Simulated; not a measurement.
# B2PLYP/6-311+G(d,p) run of SF4 (sulfur tetrafluoride)

Aim: the vertical ionisation energy of SF4 (sulfur tetrafluoride) at B2PLYP/6-311+G**, from 2 runs. 

The calculation is run with an electronic-structure code.

37 further runs of the same task are left out: 37 set aside as unsound or not needed.

## 1. The molecule

SF4 has 5 atoms, charge 0, and is taken as a singlet. SMILES: `FS(F)(F)F`. Geometry: relaxed at PBE0-D4/def2-TZVP.

Bond lengths: F1–S2 1.553 Å, S2–F3 1.649 Å, S2–F4 1.649 Å, S2–F5 1.553 Å. Angles: F1–S2–F3 87.6°, F1–S2–F4 87.6°, F1–S2–F5 101.3°, F3–S2–F4 172.5°, F3–S2–F5 87.6°, F4–S2–F5 87.6°.

## 2. A single-point energy at B2PLYP/6-311+G(d,p)

File input.yaml:

```yaml
crystal:
  periodic: [false, false, false]
  atoms:
    - {symbol: F, position_ang: [-0.561200, -0.228000, 1.172800]}
    - {symbol: S, position_ang: [0.064000, -0.357400, -0.243000]}
    - {symbol: F, position_ang: [1.536700, -0.462000, 0.491400]}
    - {symbol: F, position_ang: [-1.440100, -0.077300, -0.858200]}
    - {symbol: F, position_ang: [0.400600, 1.124600, -0.563100]}
basis:
  gaussian:
    orbitals: 6-311+G_st__st_-spherical.json
hamiltonian:
  xc: {name: B2PLYP}
correlation:
  frozen_orbitals: {F: 1, S: 5}
accuracy: high
output: {orbitals: {seedname: orbitals}}
```

The basis set 6-311+G** is read from a file made from the Basis Set Exchange's data (not shown).

Started as:

```console
$ dft run input.yaml --threads 1 --pin off --max-ram 3480MiB --events-out events.jsonl --progress --plain --runs-dir runs
```

What it wrote:

```text
Warning: RAYON_NUM_THREADS=1 ignored (pool sized by the plan → 1); use --threads N
Functional definition: B2PLYP
  name "B2PLYP"
  parameter a = 0.53
  parameter c = 0.27
  exchange = (1 - a)*b88_x + a*exact_x
  correlation = (1 - c)*lyp_c + c*(mp2_os + mp2_ss)
2190 factors; integrals over basis functions are off by at most 5.3e-9 eV
mean field evaluation 1: about -21678.1281 eV, gradient 6.2e1 eV
mean field evaluation 2: about -21678.1946 eV, gradient 6.2e1 eV
mean field evaluation 4: about -21683.9104 eV, gradient 4.0e0 eV
mean field evaluation 8: about -21683.9408 eV, gradient 5.7e-1 eV
mean field evaluation 16: about -21683.9415 eV, gradient 1.1e-4 eV
mean field -21683.94152380 eV, -796.8701530963 hartree, gradient 6.2e-8 eV, S^2 0.000000; 0 other end points of the search recorded, 0 dependent functions left out
9 core orbitals not correlated: weight in the atoms' cores, before any rotation towards them, 1.000 or more for the frozen orbitals, at most 0.000 for the correlated occupied ones
reference -21683.94154878 eV, -796.8701540143 hartree; 17, 17 occupied and 92, 92 virtual orbitals, 2190 factors
second order -32.81127588 eV of doubles, -0.00000000 eV of singles
Total energy: -21692.80059327 eV, -797.1957178943 hartree
```

Run time: 13 s. Hardware: 1 thread of Arm Neoverse V1, shared host; peak memory 0.4 GiB.

## 3. The doublet cation

File molecule.yaml:

```yaml
crystal:
  periodic: [false, false, false]
  atoms:
    - symbol: F
      position_ang: [-0.561200, -0.228000, 1.172800]
    - symbol: S
      position_ang: [0.064000, -0.357400, -0.243000]
    - symbol: F
      position_ang: [1.536700, -0.462000, 0.491400]
    - symbol: F
      position_ang: [-1.440100, -0.077300, -0.858200]
    - symbol: F
      position_ang: [0.400600, 1.124600, -0.563100]
basis:
  gaussian:
    orbitals: 6-311+G_st__st_-spherical.json
total_charge: 1
magnetization:
  spin_polarized: true
  initial_magnetization: 1
hamiltonian:
  xc: {name: B2PLYP}
correlation:
  frozen_orbitals: {F: 1, S: 5}
accuracy: high
output: {orbitals: {seedname: orbitals}}
```

The basis set 6-311+G** is read from a file made from the Basis Set Exchange's data (not shown).

Started as:

```console
$ dft run molecule.yaml --threads 1 --pin off --max-ram 3480MiB --events-out events.jsonl --progress --plain --runs-dir runs
```

What it wrote:

```text
Warning: RAYON_NUM_THREADS=1 ignored (pool sized by the plan → 1); use --threads N
[... 6 set-up lines as earlier in the session ...]
2190 factors; integrals over basis functions are off by at most 5.3e-9 eV
mean field evaluation 1: about -21658.8568 eV, gradient 6.2e1 eV
mean field evaluation 2: about -21658.9252 eV, gradient 6.2e1 eV
mean field evaluation 4: about -21670.9045 eV, gradient 4.5e0 eV
mean field evaluation 8: about -21671.0527 eV, gradient 5.3e-1 eV
mean field evaluation 16: about -21671.0594 eV, gradient 1.7e-3 eV
mean field evaluation 32: about -21671.0594 eV, gradient 2.3e-7 eV
mean field -21671.05937577 eV, -796.3967428879 hartree, gradient 9.2e-8 eV, S^2 0.780501; 0 other end points of the search recorded, 0 dependent functions left out
9 core orbitals not correlated: weight in the atoms' cores, before any rotation towards them, 1.000 or more for the frozen orbitals, at most 0.000 for the correlated occupied ones
reference -21671.05940183 eV, -796.3967438458 hartree; 17, 16 occupied and 92, 93 virtual orbitals, 2190 factors
second order -32.61848552 eV of doubles, -0.00000000 eV of singles
Total energy: -21679.86639293 eV, -796.7203947988 hartree
```

It took 22 s on 1 thread of Arm Neoverse V1, shared host; peak memory 0.63 GiB.

## 4. Results

At B2PLYP/6-311+G**, 9 core orbitals frozen:

| quantity | value |
| --- | --- |
| singlet SF4: total energy | -797.19572 Eh |
| singlet SF4: HOMO energy (SCF part's orbitals) | -11.77 eV |
| singlet SF4: LUMO energy (SCF part's orbitals) | -1.04 eV |
| singlet SF4: HOMO–LUMO gap (SCF part's orbitals) | 10.73 eV |
| doublet cation: total energy | -796.72039 Eh |
| doublet cation: HOMO energy (SCF part's orbitals) (highest over α and β) | -21.54 eV |
| doublet cation: LUMO energy (SCF part's orbitals) (lowest over α and β) | -13.97 eV |
| doublet cation: ⟨S²⟩ | 0.781 |
| vertical ionisation energy (to the doublet cation) | 12.934 eV |

In words: The vertical ionisation energy comes to 12.93 eV (1248 kJ/mol). −ε(HOMO) before ionisation, 11.77 eV, is 1.17 eV below this ionisation energy.
